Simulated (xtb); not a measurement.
xtb input:

```bash
xtb mol.xyz --gfn 2 --sp --chrg -1 --uhf 0
```
mol.xyz:
```
10

C      0.00338377     0.10886783     0.55856994
C     -0.00493192     1.40362732    -0.22443988
C      0.00154860    -1.23332597    -0.22868881
H     -0.86721713     0.06866735     1.23737251
H      0.88297494     0.07298702     1.22592807
H      0.00802955    -2.13036317     0.42385519
H      0.88047196     1.44474346    -0.88717900
H     -0.89911906     1.44035123    -0.87554232
H     -0.88326491    -1.28787415    -0.87278214
H      0.87812193    -1.28352684    -0.88429978
```

**Question.** Predict the final energy.

**Answer.** -10.05732 Eh (GFN2-xTB).
